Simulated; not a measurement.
Voigt–Reuss–Hill shear modulus (GPa) of 37 elemental solids other than molecular ones, computed with LDA (plane waves, PAW) and with PBEsol (plane waves, PAW). The set holds measured phases with no doubt noted on the run or the magnetic state but for the caveats below. 8 more of the class have both values but aren't in it, for one of these reasons: built or high-temperature cells, doubts on the run or the magnetic state, unlike cells, values of zero, layered or molecular crystals. Solids without a value at one level (not run, failed, or a magnetic order lost), or held back for tests, aren't counted.

Every twentieth of the way through the set, in order of the shift (worked out from unrounded values):

```csv
solid,LDA,PBEsol,shift (%)
white tin (β-Sn),19.1,14.2,-26
bcc Cs,0.79,0.69,-12.9
fcc Ag,41.3,37.0,-10.4
bcc Na,3.34,3.02,-9.6
bcc K,1.38,1.26,-8.6
bcc Ba,6.96,6.40,-8.2
bcc Rb,1.03,0.96,-7.1
hcp Lu,37.9,35.5,-6.3
hcp Sc,36.4,34.1,-6.1
fcc Pt,69.1,65.7,-5.0
hcp Mg,22.2,21.2,-4.4
hcp Be,171,165,-4.0
fcc Sr,6.81,6.57,-3.6
hcp Tc,161,155,-3.5
hcp Re,195,189,-2.8
fcc Au,28.1,27.4,-2.4
fcc Pb,12.7,12.4,-2.1
bcc Li,4.94,5.03,+1.9
hcp Y,26.1,27.1,+3.7
hcp Ti,42.5,47.2,+11.1
hcp Zr,26.3,32.0,+22
```

The shift from LDA to PBEsol has a median of -4.4 %, and eight in ten lie between -10.8 % and +5.2 %; PBEsol is the larger in 7 of 37. Each level is at its own cell, so the shift holds the change of volume too.

The program's runs of these crystals have no spin polarisation, but for bcc Fe, hcp Co, fcc Ni.

Density-functional runs with spin start from parallel moments for bcc Fe, parallel moments for hcp Co, parallel moments for fcc Ni.

Spin–orbit coupling is left out, also for the solids with elements from indium on (fcc Pt, hcp Os, bcc Ba, white tin (β-Sn), double-hcp La, hcp Tl, fcc Ir, hcp Re, bcc Cs, hcp Hf and 3 more); its size isn't shown.

Each level is taken at its own relaxed cell. The program's density-functional and Hartree–Fock values are scalar-relativistic unless marked +SOC, with PAW data made under PBE.
